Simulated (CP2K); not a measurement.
**PM6 run of C2H4OS (SMILES C=C[SH]=O)**

What is the vertical electron affinity of C2H4OS at PM6? 

The results are computed with CP2K 2026.2.

4 further runs of the same task are left out: 2 that didn't finish, 2 set aside as unsound or not needed.

## (1) Starting point

C2H4OS: 8 atoms, total charge 0, spin state singlet. As SMILES, `C=C[SH]=O`. The coordinates come from a GFN2-xTB relaxation. This is one conformer, not always the lowest.

Bond lengths: C1–C2 1.316 Å, C2–S3 1.824 Å, S3–O4 1.459 Å, C1–H5 1.077 Å, C1–H6 1.079 Å, C2–H7 1.079 Å, S3–H8 1.424 Å. Angles: C1–C2–S3 122.0°, C2–S3–O4 106.2°, C1–C2–H7 124.7°, S3–C2–H7 113.2°, C2–C1–H5 122.2°, C2–C1–H6 121.3°, C2–S3–H8 89.8°, O4–S3–H8 104.4°, H5–C1–H6 116.5°.

## (2) The energy at PM6

molecule.pdb

```
HETATM    1 C    MOL A   1      -0.317   1.319  -0.141  1.00  0.00           C
HETATM    2 C    MOL A   1       0.179   0.125  -0.385  1.00  0.00           C
HETATM    3 S    MOL A   1      -0.398  -1.361   0.502  1.00  0.00           S
HETATM    4 O    MOL A   1       0.085  -2.505  -0.264  1.00  0.00           O
HETATM    5 H    MOL A   1       0.003   2.195  -0.680  1.00  0.00           H
HETATM    6 H    MOL A   1      -1.061   1.471   0.625  1.00  0.00           H
HETATM    7 H    MOL A   1       0.907  -0.093  -1.151  1.00  0.00           H
HETATM    8 H    MOL A   1       0.602  -1.150   1.494  1.00  0.00           H
END
```

run.inp

```
&FORCE_EVAL
  METHOD QS
  &DFT
    CHARGE 0
    MULTIPLICITY 1
    &QS
      METHOD PM6
      EPS_DEFAULT 1.0E-10
      &SE
        &COULOMB
          CUTOFF [angstrom] 50
          RC_RANGE [angstrom] 0
        &END COULOMB
        &EXCHANGE
          CUTOFF [angstrom] 50
          RC_RANGE [angstrom] 0
        &END EXCHANGE
      &END SE
    &END QS
    ! cluster boundary conditions
    &POISSON
      PERIODIC NONE
      POISSON_SOLVER ANALYTIC
    &END POISSON
    ! self-consistent field
    &SCF
      SCF_GUESS ATOMIC
      EPS_SCF 1.0E-07
      MAX_SCF 150
      ADDED_MOS 2
      &DIAGONALIZATION
        ALGORITHM STANDARD
      &END DIAGONALIZATION
      &MIXING
        METHOD DIRECT_P_MIXING
        ALPHA 0.4
      &END MIXING
    &END SCF
    &PRINT
      &MOMENTS
        PERIODIC F
        REFERENCE COM
        MAX_MOMENT 1
      &END MOMENTS
      &MO ON
        ENERGIES T
        OCCUPATION_NUMBERS T
        NDIGITS 6
        &EACH
          QS_SCF 0
        &END EACH
        ADD_LAST NUMERIC
      &END MO
      &HIRSHFELD OFF
      &END HIRSHFELD
    &END PRINT
  &END DFT
  ! atoms, cell and kinds
  &SUBSYS
    &CELL
      ABC [angstrom] 12 14.7 12.6
      PERIODIC NONE
    &END CELL
    &TOPOLOGY
      COORD_FILE_NAME molecule.pdb
      COORD_FILE_FORMAT PDB
      CONN_FILE_FORMAT OFF
      &CENTER_COORDINATES
      &END CENTER_COORDINATES
    &END TOPOLOGY
  &END SUBSYS
&END FORCE_EVAL
&GLOBAL
  PROJECT run
  RUN_TYPE ENERGY
  PRINT_LEVEL MEDIUM
&END GLOBAL
```

Command:

```console
$ OMP_NUM_THREADS=1 cp2k.psmp -i run.inp -o run.out
```

The program printed:

```text
CP2K| version string:                                       CP2K version 2026.2
[...]
 GLOBAL| Method name                                                        CP2K
[...]
 GLOBAL| Run type                                                         ENERGY
[...]
                             - Atoms:                                          8
[...]
                             - Spherical basis functions:                     25
[...]
 Number of electrons:                                                         24
[...]
     1 P_Mix/Diag. 0.40E+00    0.0     0.71055862       -22.6392402746 -2.26E+01
[...]
    24 DIIS/Diag.  0.49E-07    0.0     0.00000003       -28.0568296580 -9.24E-14
  *** SCF run converged in    24 steps ***
  Core-core repulsion energy [eV]:                           1389.40567434825448
  Core Hamiltonian energy [eV]:                             -1237.29789438960916
  Two-electron integral energy [eV]:                        -1831.14588316005734
  Electronic energy [eV]:                                   -2152.87083596963794
  Total energy [eV]:                                         -763.46516162138334
  Atomic reference energy [eV]:                               763.58173616609508
  Heat of formation [kcal/mol]:                                 2.68827307729810
[...]
 SE_DIPOLE| Moment [Debye]          0.56052866      -3.87098011      -2.53215471
 SE_DIPOLE| Derivative [a.u.]       0.00000000       0.00000000       0.00000000
 ENERGY| Total FORCE_EVAL ( QS ) energy [hartree]            -28.056829657982810
[...]
```

It took 0.86 s on 1 thread of Intel Xeon 6975P-C (Granite Rapids), shared host; peak memory 0.19 GiB.

## (3) The doublet anion, same level

molecule.pdb is that of step 2.

job.inp

```
&FORCE_EVAL
  METHOD Quickstep
  &DFT
    CHARGE -1
    MULTIPLICITY 2
    UNRESTRICTED_KOHN_SHAM T
    &QS
      METHOD PM6
      EPS_DEFAULT 1.0E-10
      &SE
        &COULOMB
          CUTOFF [angstrom] 50
          RC_RANGE [angstrom] 0
        &END COULOMB
        &EXCHANGE
          CUTOFF [angstrom] 50
          RC_RANGE [angstrom] 0
        &END EXCHANGE
      &END SE
    &END QS
    &POISSON
      PERIODIC NONE
      POISSON_SOLVER ANALYTIC
    &END POISSON
    &SCF
      SCF_GUESS ATOMIC
      EPS_SCF 1.0E-07
      MAX_SCF 30
      &OT ON
        MINIMIZER DIIS
        PRECONDITIONER FULL_SINGLE_INVERSE
      &END OT
      &OUTER_SCF
        EPS_SCF 1.0E-07
        MAX_SCF 8
      &END OUTER_SCF
    &END SCF
    # extra output
    &PRINT
      &MOMENTS
        PERIODIC F
        REFERENCE COM
        MAX_MOMENT 1
      &END MOMENTS
      &MO_CUBES
        NLUMO 3
        NHOMO -1
        WRITE_CUBE F
      &END MO_CUBES
      &HIRSHFELD OFF
      &END HIRSHFELD
    &END PRINT
  &END DFT
  # atoms, cell and kinds
  &SUBSYS
    # box in angstrom
    &CELL
      ABC [angstrom] 12 14.7 12.6
      PERIODIC NONE
    &END CELL
    &TOPOLOGY
      COORD_FILE_NAME molecule.pdb
      COORD_FILE_FORMAT PDB
      CONN_FILE_FORMAT OFF
      &CENTER_COORDINATES
      &END CENTER_COORDINATES
    &END TOPOLOGY
  &END SUBSYS
&END FORCE_EVAL
&GLOBAL
  PROJECT_NAME job
  RUN_TYPE ENERGY
  PRINT_LEVEL MEDIUM
&END GLOBAL
```

Command:

```console
$ OMP_NUM_THREADS=1 cp2k.psmp job.inp > job.out
```

The program printed:

```text
CP2K| version string:                                       CP2K version 2026.2
[...]
 GLOBAL| Method name                                                        CP2K
[...]
 GLOBAL| Run type                                                         ENERGY
[...]
                             - Atoms:                                          8
[...]
                             - Spherical basis functions:                     25
[...]
 Number of electrons:                                                         13
[...]
     1 OT DIIS     0.80E-01    0.0     0.15481699       -24.5774124654 -2.46E+01
[...]
    21 OT DIIS     0.80E-01    0.0     0.00000008       -28.0641184061 -1.49E-11
  *** SCF run converged in    21 steps ***
  Core-core repulsion energy [eV]:                           1389.40567434825448
  Core Hamiltonian energy [eV]:                             -1272.99235587540670
  Two-electron integral energy [eV]:                        -1760.15363403497327
  Electronic energy [eV]:                                   -2153.06917289289322
  Total energy [eV]:                                         -763.66349854463886
  Atomic reference energy [eV]:                               763.58173616609508
  Heat of formation [kcal/mol]:                                -1.88548539064486
[...]
 SE_DIPOLE| Moment [Debye]          0.97806500       0.64396413      -3.23172434
 SE_DIPOLE| Derivative [a.u.]       0.00000000       0.00000000       0.00000000
 *** WARNING in qs_scf_post_se.F:140 :: Printing of MO cube files not ***
 *** implemented for Semi-Empirical method.                           ***
 ENERGY| Total FORCE_EVAL ( QS ) energy [hartree]            -28.064118406114879
[...]
```

Wall time 1.5 s (1 thread of Intel Xeon 6975P-C (Granite Rapids), shared host); peak memory 0.19 GiB.

## (4) What came out

At PM6:

| quantity | value |
| --- | --- |
| singlet C2H4OS: total energy | -28.05683 Eh |
| singlet C2H4OS: dipole moment | 4.66 D |
| singlet C2H4OS: HOMO energy | -8.72 eV |
| singlet C2H4OS: LUMO energy | 0.41 eV |
| singlet C2H4OS: HOMO–LUMO gap | 9.13 eV |
| singlet C2H4OS: heat of formation | 2.7 kcal/mol |
| doublet anion: total energy | -28.06412 Eh |
| doublet anion: heat of formation | -1.9 kcal/mol |
| vertical electron affinity (to the doublet anion) | 0.198 eV |

What this shows: At fixed nuclei the extra electron is bound by 0.20 eV (19.1 kJ/mol). A minimal valence basis can't be trusted even for the sign of an electron affinity.
